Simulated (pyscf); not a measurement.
**Elimination: H₃C–CH₂–Zn–OH → H₂C=CH₂ + HO–ZnH**

Gas phase, singlet surface, charge 0. Bonds broken: C1–H5, C2–Zn3. Bonds formed: Zn3–H5. Single points on ωB97X-D3(BJ)/def2-SVP structures (PySCF, gas phase).

Transition state (Å):

```xyz
10

C      1.1628     0.6651     0.3805
C      0.7929    -0.4237     1.2295
Zn     0.3800    -1.6899    -0.5311
O      0.4862    -3.3603    -1.1785
H     -0.0700     0.0137    -0.7258
H      1.6120     0.6050    -0.6071
H      1.4702     1.6117     0.8751
H     -0.2528    -0.7277     1.3290
H      1.2401    -0.4063     2.2368
H      0.2098    -3.4704    -2.0940
```

One imaginary mode, 1378i cm⁻¹; descent along it reached the two sides named, in the forms told below.

| bond | change | reactant side (Å) | saddle | product side |
|---|---|---|---|---|
| C1–H5 | breaks | 1.103 | 1.780 | 3.5 |
| C2–Zn3 | breaks | 1.938 | 2.208 | 2.7 |
| Zn3–H5 | forms | 3.2 | 1.773 | 1.534 |

Electronic energies relative to the reactant's lowest minimum found (eV):

| level | barrier | reaction energy | reverse barrier |
|---|---|---|---|
| ωB97X-D3(BJ)/def2-TZVP | 4.20 | +1.34 | 2.85 |
| PBE/def2-TZVP | 3.77 | +1.26 | 2.50 |
| r²SCAN/def2-TZVP | 3.92 | +1.29 | 2.63 |
| B3LYP-D3(BJ)/def2-TZVP | 3.96 | +1.16 | 2.80 |
| PBE0-D3(BJ)/def2-TZVP | 4.04 | +1.39 | 2.65 |
| M06-2X/def2-TZVP | 4.04 | +1.28 | 2.76 |
| ωB97M-D3(BJ)/def2-TZVP | 4.08 | +1.19 | 2.89 |
| HF/def2-TZVP | 4.54 | +0.84 | 3.69 |

With ωB97M-D3(BJ)/def2-TZVP energies and thermal terms (ideal gas, 1 atm, RRHO with modes under 100 cm⁻¹ raised to 100, one conformer, R ln 2 for chiral ones without a mode under 150 cm⁻¹), in eV:

| T (K) | ΔH‡ | ΔG‡ | ΔH | ΔG |
|---|---|---|---|---|
| 298 | 3.88 | 3.90 | +1.00 | +0.59 |
| 600 | 3.89 | 3.92 | +0.99 | +0.19 |
| 900 | 3.89 | 3.94 | +0.96 | -0.21 |
| 1200 | 3.88 | 3.96 | +0.92 | -0.60 |

On the product side the descent ends in a complex, 0.30 eV under the separated species and 3.16 eV under the saddle at ωB97X-D3(BJ)/def2-TZVP. The same reactants have a lower exit, to •H₂C–CH₃ + [HO–Zn]• (no saddle counted: cutting one bond costs +3.05 eV at ωB97M-D3(BJ)/def2-TZVP, against +4.08 eV here). This is the saddle that the search found. It is twisted about the C–C bond, unlike the near-planar four-centre saddle usual for β-hydride elimination, which was not computed here and is likely to lie lower; so the barriers above are not to be read as the lowest for this elimination. The reactant's structure keeps a small imaginary mode of 26i cm⁻¹. Elements up to Kr have no core potential and no relativistic terms here.
